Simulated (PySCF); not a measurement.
Choosing a molecule for a target property.

Each SMILES stands for a single optimised conformer of the isolated species, non-relativistic unless stated; the electronic structure was computed with PySCF and density fitting.

The conformers computed, where there is a choice (atom-mapped SMILES and torsion angles):
- `[CH3:1][SiH2:2][c:3]1[cH:4][cH:5][cH:6][cH:7][cH:8]1`: C1–Si2–C3–C4 -90°
- `[OH:1][CH2:2][c:3]1[cH:4][cH:5][cH:6][o:7]1`: O1–C2–C3–C4 -114°, H–O1–C2–C3 -55°

Problem. Wanted: HOMO–LUMO gap below 6.7 eV (PBE0/pcSseg-1) and smallest rotational constant below 200 GHz (GFN2-xTB), at GFN2-xTB geometries. Which candidate meets both?
A. `Cc1ccsc1` (C5H6S)
B. `Cl` (HCl)
C. `F[SiH2]F` (F2H2Si)
D. `C[SiH2]c1ccccc1` (C7H10Si)

Solution. A. Computed values:
| species | HOMO–LUMO gap | smallest rotational constant |
| --- | --- | --- |
| Cc1ccsc1 (C5H6S) | 6.52 eV | 1.853 GHz |
| C[SiH2]c1ccccc1 (C7H10Si) | 6.80 eV | 0.911 GHz |
| Cl (HCl) | 9.78 eV | 316.280 GHz |
| F[SiH2]F (F2H2Si) | 10.59 eV | 6.462 GHz |

Problem. Wanted: HOMO energy above -7 eV (PBE0/pcSseg-1) and dipole moment above 1.5 D (PBE0/pcSseg-1), at GFN2-xTB geometries. Which candidate meets both?
A. `F[SiH2]F` (F2H2Si)
B. `OCc1ccco1` (C5H6O2)
C. `C[SiH2]c1ccccc1` (C7H10Si)
D. `Cl` (HCl)

Solution. B. Computed values:
```csv
species,HOMO energy,dipole moment
F[SiH2]F (F2H2Si),-10.15 eV,2.11 D
Cl (HCl),-9.41 eV,1.46 D
C[SiH2]c1ccccc1 (C7H10Si),-7.33 eV,0.63 D
OCc1ccco1 (C5H6O2),-6.66 eV,1.63 D
```

Time and hardware: 5 timed runs behind this (PBE0/pcSseg-1 NMR shielding; inputs of 2 to 18 atoms) needed 1.5 to 20 s of wall time each (median 11 s), on one thread of Intel Xeon at 2.3 GHz (where recorded). Some hosts were shared with other jobs.
